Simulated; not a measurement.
Input for the program: R-CCSD(T)/aug-cc-pVDZ on CH2O (SMILES C=O) with ghost functions, monomers drawn apart or pushed together.

Input:
```yaml
crystal:
  periodic: [false, false, false]
  atoms:
    - {symbol: C, position_ang: [0.39168889, -0.27633508, -0.19057550]}
    - {symbol: O, position_ang: [0.82725571, 0.51951869, 0.59446591]}
    - {symbol: H, position_ang: [-0.25214035, -1.11790492, 0.12813184]}
    - {symbol: H, position_ang: [0.61155921, -0.20924052, -1.27282901]}
basis:
  gaussian:
    orbitals: aug-cc-pVDZ
    ghost_atoms:
      - {symbol: Ge, position_ang: [-0.42874315, -0.32843608, 4.88673101]}
      - {symbol: H, position_ang: [-0.99503726, -1.30334776, 3.84074412]}
      - {symbol: H, position_ang: [-0.91534789, 1.09527496, 4.59385519]}
      - {symbol: H, position_ang: [1.10298614, -0.38857549, 4.88322906]}
      - {symbol: H, position_ang: [-0.94642306, -0.76306284, 6.27119363]}
magnetization: {spin_polarized: false}
correlation: {method: ccsd_t, electrons: outside_noble_gas}
scf: {lower_state_search: off}
```

**Question.** Predict the final total energy.

**Answer.** -114.2445 hartree (reference determinant -113.8856, T1 diagnostic 0.016).

**Question.** How many basis functions does it have, and what does it roughly cost on one machine?

**Answer.** 136 functions; roughly 21 core-seconds.
